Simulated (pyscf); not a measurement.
One insertion on the singlet surface with elements of a group swapped. ωB97M-D3(BJ)/def2-TZVP, kcal/mol, from the separated reactants. Structures and frequencies: ωB97X-D3(BJ)/def2-SVP in PySCF.

| step | barrier | reaction energy | imaginary mode (i cm⁻¹) |
|---|---|---|---|
| Cl–SiH(Cl)–Cl + SiH₂ [singlet] → Cl–SiH₂–SiH(Cl)–Cl | ___ | ___ | 169 |
| F–GeH(F)–F + GeH₂ [singlet] → F–GeH₂–GeH(F)–F | -0.4 | -37.8 | 101 |

Problem. What belongs in the gaps?

Solution. 
- Cl–SiH(Cl)–Cl + SiH₂ [singlet] → Cl–SiH₂–SiH(Cl)–Cl, barrier: -2.0
- Cl–SiH(Cl)–Cl + SiH₂ [singlet] → Cl–SiH₂–SiH(Cl)–Cl, reaction energy: -51.6

Row 1: On the reactant side the descent ends in a bound adduct, 9.9 kcal/mol under the separated species and 2.5 kcal/mol under the saddle at ωB97X-D3(BJ)/def2-TZVP. Row 2: On the reactant side the descent ends in a complex, 6.3 kcal/mol under the separated species and 1.8 kcal/mol under the saddle at ωB97X-D3(BJ)/def2-TZVP. The product of row 2 keeps a soft imaginary mode (24i cm⁻¹), so it is not a confirmed minimum, and a somewhat lower conformer may exist. Each row is the saddle that its search found. Elements up to Kr have no core potential and no relativistic terms here.
